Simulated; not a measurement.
Job for the program: R-PBE0/def2-TZVPPD on C2H3N (SMILES CC#N) with ghost functions, monomers drawn apart or pushed together. Files ending in .json are basis or fitting sets from the Basis Set Exchange.

Input:
```yaml
crystal:
  periodic: [false, false, false]
  atoms:
    - {symbol: C, position_ang: [-0.02818225, 1.30657947, 3.67894109]}
    - {symbol: C, position_ang: [0.78370569, 0.11954537, 3.46670778]}
    - {symbol: N, position_ang: [1.42335078, -0.81892221, 3.28999193]}
    - {symbol: H, position_ang: [0.59222287, 2.12675922, 4.04081139]}
    - {symbol: H, position_ang: [-0.49724180, 1.60468107, 2.74121318]}
    - {symbol: H, position_ang: [-0.80617851, 1.10345154, 4.41516879]}
basis:
  gaussian:
    orbitals: def2-TZVPPD.json
    ghost_atoms:
      - {symbol: N, position_ang: [-0.14951255, 0.12532483, -0.21558440]}
      - {symbol: N, position_ang: [0.21958874, -0.61510117, -0.92604463]}
hamiltonian:
  xc: {name: PBE0}
scf: {lower_state_search: off}
```

Output:

```
WARN dft: RAYON_NUM_THREADS=2 ignored (pool sized by the plan → 2); use --threads N
Functional definition: PBE0
these checks for a lower state are left out or cut short: stability, starts, cluster_reference, orbital_swaps, neighbouring_geometries, increment
integrals: 0.12 GiB planned
1058 factors; their error is unknown
mean field: 1.13 GiB planned
mean field evaluation 1: about -3604.2961 eV, gradient 4.9e1 eV
mean field evaluation 2: about -3601.5708 eV, gradient 6.0e1 eV
mean field evaluation 4: about -3609.3853 eV, gradient 1.7e0 eV
mean field evaluation 8: about -3609.3921 eV, gradient 2.6e-2 eV
mean field evaluation 16: about -3609.3913 eV, gradient 7.5e-6 eV
mean field -3609.39134377 eV, -132.6426853504 hartree, gradient 7.5e-6 eV, S^2 0.000000; 0 other end points of the search recorded, 0 dependent functions left out
reference -3609.39137079 eV, -132.6426863431 hartree; 11, 11 occupied and 225, 225 virtual orbitals, 1058 factors
Total energy: -3609.39137079 eV, -132.6426863431 hartree
Checks for a lower state left out: stability, starts, cluster_reference, orbital_swaps, neighbouring_geometries, increment
```

Self-consistency was reached.

Cost: about 2.8 core-seconds (a rough figure).
